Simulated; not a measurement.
## Redistribution: C4H7F + C2H3Cl → C4H8 + C2H2ClF

Gas-phase species: C4H7F `C/C=C(/C)F`, singlet; C2H3Cl `C=CCl`, singlet; C4H8 `C/C=C/C`, singlet; C2H2ClF (fluorochloroethylene) `C=C(F)Cl`, singlet. The partners trade F for H; both sit on C, so the bond types are kept.

Shapes, held fixed at every level: PBE0-D4/def2-TZVP. Programs: an electronic-structure code. The zero-point and thermal change to 298 K, harmonic and unscaled (PBE0-D4/def2-TZVP), is -0.9 kJ/mol.

```csv
level,kind,ΔH(298 K) (kJ/mol),less CCSD(T)/CBS estimate
SPW92/def2-TZVPP,LDA,+13.6,-4.9
B3LYP-D4/def2-TZVPP,global hybrid,+17.3,-1.2
r2SCAN0-D4/def2-TZVPP,global hybrid,+16.7,-1.8
CCSD/def2-SVP,coupled cluster or CI,+16.3,-2.2
CCSD(T)/def2-TZVPP,coupled cluster or CI,+17.3,-1.2
CCSD/def2-TZVPP,coupled cluster or CI,+18.0,-0.5
CCSD(T)/CBS estimate,coupled cluster or CI,+18.5,0.0
```

The highest level, CCSD(T)/CBS estimate, gives ΔH(298 K) = +18.5 kJ/mol; the levels span +13.6 to +18.5. The column of differences is taken from that level and isn't an error. No measured value is set beside it here. The CBS estimate extrapolates MP2 from def2-TZVPP and def2-QZVPP and adds CCSD(T) − MP2 in the triple-zeta set, cores frozen.

Time and hardware: 28 timed runs behind this (inputs of 6 to 12 atoms) took 0.3 to 91 s of wall time each (median 3.6 s), on 2 to 4 threads of various Arm Neoverse and Intel Xeon processors (where recorded). Some hosts were shared with other jobs. The program was a development build.
